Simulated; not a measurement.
A run for the program: R-CCSD(T)/aug-cc-pVDZ on C2H2 (SMILES C#C) with ghost functions, monomers drawn apart or pushed together.

Input:
```yaml
crystal:
  periodic: [false, false, false]
  atoms:
    - {symbol: C, position_ang: [-0.90170234, -0.13644144, 0.23429831]}
    - {symbol: C, position_ang: [0.23327355, 0.02094879, -0.11132190]}
    - {symbol: H, position_ang: [-1.90938427, -0.27599476, 0.54167998]}
    - {symbol: H, position_ang: [1.24149735, 0.16059771, -0.41688410]}
basis:
  gaussian:
    orbitals: aug-cc-pVDZ
    ghost_atoms:
      - {symbol: H, position_ang: [1.28766092, 0.22007514, 5.42851868]}
      - {symbol: H, position_ang: [1.50519106, 0.25726581, 6.13983188]}
magnetization: {spin_polarized: false}
correlation: {method: ccsd_t, electrons: outside_noble_gas}
scf: {lower_state_search: off}
```

It printed:

```
WARN dft: RAYON_NUM_THREADS=2 ignored (pool sized by the plan → 2); use --threads N
Functional definition: HF
these checks for a lower state are left out or cut short: stability, starts, cluster_reference, orbital_swaps, neighbouring_geometries, increment
integrals: 0.07 GiB planned
814 factors; integrals over basis functions are off by at most 9.6e-4 eV
mean field: 0.12 GiB planned
mean field evaluation 1: about -2089.0854 eV, gradient 2.3e1 eV
mean field evaluation 2: about -2089.0856 eV, gradient 2.3e1 eV
mean field evaluation 4: about -2090.6050 eV, gradient 1.6e0 eV
mean field evaluation 8: about -2090.6149 eV, gradient 3.5e-5 eV
mean field -2090.61493267 eV, -76.8286817058 hartree, gradient 1.7e-6 eV, S^2 0.000000; 0 other end points of the search recorded, 0 dependent functions left out
2 core orbitals not correlated
reference -2090.61493267 eV, -76.8286817058 hartree; 5, 5 occupied and 75, 75 virtual orbitals, 814 factors
second order -7.12590721 eV of doubles, -0.00000000 eV of singles
coupled cluster: 0.24 GiB planned
cycle   1  -7.27604188 eV  change   -1.5e-1 eV  update   6.5e-2
cycle   2  -7.50715479 eV  change   -2.3e-1 eV  update   2.2e-2
cycle   3  -7.56183249 eV  change   -5.5e-2 eV  update   1.0e-2
cycle   4  -7.56756463 eV  change   -5.7e-3 eV  update   3.1e-3
cycle   5  -7.56876141 eV  change   -1.2e-3 eV  update   7.5e-4
cycle   6  -7.56884749 eV  change   -8.6e-5 eV  update   1.9e-4
cycle   7  -7.56891599 eV  change   -6.9e-5 eV  update   4.3e-5
cycle   8  -7.56893411 eV  change   -1.8e-5 eV  update   1.4e-5
cycle   9  -7.56892979 eV  change    4.3e-6 eV  update   3.6e-6
perturbative correction -0.32934718 eV, -0.0121032855 hartree
Total energy: -2098.51320963 eV, -77.1189380307 hartree
Checks for a lower state left out: stability, starts, cluster_reference, orbital_swaps, neighbouring_geometries, increment
```

The calculation finished and met its thresholds.

Cost: about 4 core-seconds (a rough figure).
